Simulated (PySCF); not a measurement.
# [SiH3]− (SMILES [SiH3-]) at PBE0/6-31G

Aim: the vertical singlet–triplet gap of [SiH3]− at PBE0/6-31G, from 2 runs. 

The results are computed with PySCF 2.14.0.

## (1) The molecule

[SiH3]− has 4 atoms, charge -1, and is taken as a singlet. As SMILES, `[SiH3-]`. The coordinates come from a PBE0-D4/def2-TZVPD relaxation.

Bond lengths: Si1–H2 1.546 Å, Si1–H3 1.546 Å, Si1–H4 1.546 Å. Angles: H2–Si1–H3 94.1°, H2–Si1–H4 94.1°, H3–Si1–H4 94.1°.

## (2) A single-point energy at PBE0/6-31G

calc.py

```python
from pyscf import gto, dft

mol = gto.Mole()
mol.atom = '''
Si       0.539700      -0.050700      -0.300900
H        0.426600       0.622300       1.085900
H       -0.298500      -1.283700       0.106800
H       -0.667800       0.712200      -0.891800
'''
mol.max_memory = 1860
mol.spin = 0
mol.basis = '6-31g'
mol.verbose = 3
mol.charge = -1
mol.build()

mf = dft.RKS(mol)
mf.xc = 'pbe0'
mf.conv_tol = 1e-10
mf.grids.level = 5
mf.kernel()
if not mf.converged:
    mf = mf.newton().run(mf.mo_coeff, mf.mo_occ)

energy = mf.e_tot
print('Final energy', energy)
```

The run is started by

```console
$ OMP_NUM_THREADS=1 python calc.py
```

The log of the run:

```text
converged SCF energy = -291.094841141501
Final energy -291.09484114150064
```

It took 1.6 s on 1 thread of Arm Neoverse V2, shared host; peak memory 0.18 GiB.

## (3) The triplet

calc.py

```python
from pyscf import gto, dft

system = gto.Mole()
system.atom = [
    ('Si', (0.539700, -0.050700, -0.300900)),
    ('H', (0.426600, 0.622300, 1.085900)),
    ('H', (-0.298500, -1.283700, 0.106800)),
    ('H', (-0.667800, 0.712200, -0.891800)),
]
system.spin = 2
system.charge = -1
system.max_memory = 1860
system.verbose = 3
system.basis = '6-31g'
system.build()

calc0 = dft.UKS(system)
calc0.xc = 'pbe0'
calc0.conv_tol = 1e-10
calc0.grids.level = 5
calc0.kernel()
if not calc0.converged:
    calc0 = calc0.newton().run(calc0.mo_coeff, calc0.mo_occ)

energy = calc0.e_tot
print('E = %.10f Eh' % energy)
```

The run is started by

```console
$ OMP_NUM_THREADS=1 python calc.py
```

The log of the run:

```text
WARN: HOMO 0.0263278260555026 >= LUMO -0.211121795372512

WARN: HOMO 0.194163720704662 >= LUMO 0.11619126101531

WARN: HOMO 0.175972015855815 >= LUMO 0.0935660874653552

WARN: HOMO 0.176558770327552 >= LUMO 0.0966530549509557

WARN: HOMO 0.175985246596786 >= LUMO 0.0960586301758406

WARN: HOMO 0.175938360814865 >= LUMO 0.0962374826744208

WARN: HOMO 0.175905815594948 >= LUMO 0.0962123191713804

WARN: HOMO 0.175905924498871 >= LUMO 0.0962170401753089

WARN: HOMO 0.175906036226282 >= LUMO 0.0962170592305476

WARN: HOMO 0.175528873260595 >= LUMO 0.0962854313441128

WARN: HOMO 0.175468317532603 >= LUMO 0.0962951668972507

WARN: HOMO 0.175612529578571 >= LUMO 0.0962942482914624

WARN: HOMO 0.175193987956365 >= LUMO 0.096332396074154

WARN: HOMO 0.175456265852408 >= LUMO 0.0963154898186211

WARN: HOMO 0.176257784573183 >= LUMO 0.0962647508986731

WARN: HOMO 0.176010910120564 >= LUMO 0.0962841817215037

WARN: HOMO 0.175998710841721 >= LUMO 0.0962829787080683

WARN: HOMO 0.176008288875964 >= LUMO 0.0962827565067332

WARN: HOMO 0.176018121198729 >= LUMO 0.0962820633673396

WARN: HOMO 0.176017215703927 >= LUMO 0.0962821435847541

converged SCF energy = -290.933052228776  <S^2> = 2.0022691  2S+1 = 3.0015124
E = -290.9330522288 Eh
```

Run time: 4.2 s. Hardware: 1 thread of Arm Neoverse V2, shared host; peak memory 0.19 GiB.

## (4) Results

At PBE0/6-31G:

| quantity | value |
| --- | --- |
| singlet: total energy | -291.09484 Eh |
| singlet: HOMO energy | 0.74 eV |
| singlet: LUMO energy | 7.31 eV |
| singlet: HOMO–LUMO gap (to an unbound level, set by the basis) | 6.57 eV |
| triplet: total energy | -290.93305 Eh |
| triplet: HOMO energy (highest over α and β) | 4.79 eV |
| triplet: ⟨S²⟩ | 2.002 |
| vertical energy of the triplet above the singlet | 4.403 eV |

In words: At this shape the triplet lies 4.40 eV (425 kJ/mol) above the singlet. For an anion a state so high probably lies above electron detachment. The HOMO (singlet) lies at positive energy, 0.74 eV; only total energies tell whether the electron is bound. The HOMO (triplet) lies at positive energy, 4.79 eV; only total energies tell whether the electron is bound.
